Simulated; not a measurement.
Molecule: CN, net charge 0, doublet state. 
Coordinates optimised at B3LYP-D3(BJ)/def2-TZVP:
```xyz
2

C      0.0000     0.0000    -0.6258
N      0.0000     0.0000     0.5364
```
Charge 0, spin multiplicity 2.

Basis-set convergence of Hartree-Fock and MP2 correlation energies (hartree) with the program. Cores are frozen in the correlated levels unless marked. UHF or UKS for open shells. Spin-orbit coupling is left out. No relativistic terms.

The UHF reference is spin-contaminated (<S^2> 0.37 over the pure value in the largest basis). The T1 diagnostic of CCSD in the largest basis is 0.086, which is high, so the coupled-cluster rows are less sure than usual.

| basis | functions | E(HF) | E(corr, MP2) |
|---|---|---|---|
| def2-SVP | 28 | -92.12906 | -0.22201 |
| def2-TZVPP | 62 | -92.23899 | -0.27499 |
| def2-QZVPP | 114 | -92.24261 | -0.29467 |

Extrapolating the two largest sets (X = 3 and 4) as X^-3: E(corr) = (64·(-0.29467) - 27·(-0.27499))/37 = -0.3090 Eh, an estimate of the basis-set limit. The largest set recovers 95.4 % of it, the smallest 71.8 %.
